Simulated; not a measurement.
**Worked example: C3H8 + C2H7NO → C3H8O + C2H7N**

Gas-phase species: C3H8 (propane) `CCC`, singlet; C2H7NO (ethanolamine) `NCCO`, singlet; C3H8O (1-propanol) `CCCO`, singlet; C2H7N (ethanamine) `CCN`, singlet. The partners trade H for OH; both sit on C, so the bond types are kept.

Shapes, held fixed at every level: PBE0-D4/def2-TZVP. Flexible molecules stand in one conformer, not always the lowest. Programs: an electronic-structure code. The zero-point and thermal change to 298 K, harmonic and unscaled (PBE0-D4/def2-TZVP), is -0.3 kJ/mol.

At CCSD(T)/CBS estimate; 1 Eh = 2625.50 kJ/mol:

| species | energy (Eh) |
| --- | --- |
| C3H8 | -118.980509 |
| C2H7NO | -210.180959 |
| C3H8O | -194.143418 |
| C2H7N | -135.016517 |

**Question.** Work out ΔH(298 K) of the reaction at this level.

**Answer.** 
1. Products less reactants: (-194.143418) + (-135.016517) − [(-118.980509) + (-210.180959)] = 0.001533 Eh = +4.0 kJ/mol.
2. With the thermal change: +4.0 + (-0.3) = +3.7 kJ/mol.

Other levels give +2.2 (PBE-D4/def2-TZVPP) to +6.1 kJ/mol (MP2/def2-SVP). No measured value is set beside it here. The CBS estimate extrapolates MP2 from def2-TZVPP and def2-QZVPP and adds CCSD(T) − MP2 in the triple-zeta set, cores frozen. That is about zero within the method's error.

Cost: 32 timed runs behind this (inputs of 10 to 12 atoms) took 1.1 s to 4.9 min of wall time each (median 6.8 s), on 2 threads (processor not recorded), plus one NVIDIA H100 GPU for 2 of the runs. Some GPUs were shared with other jobs. The program was a development build.
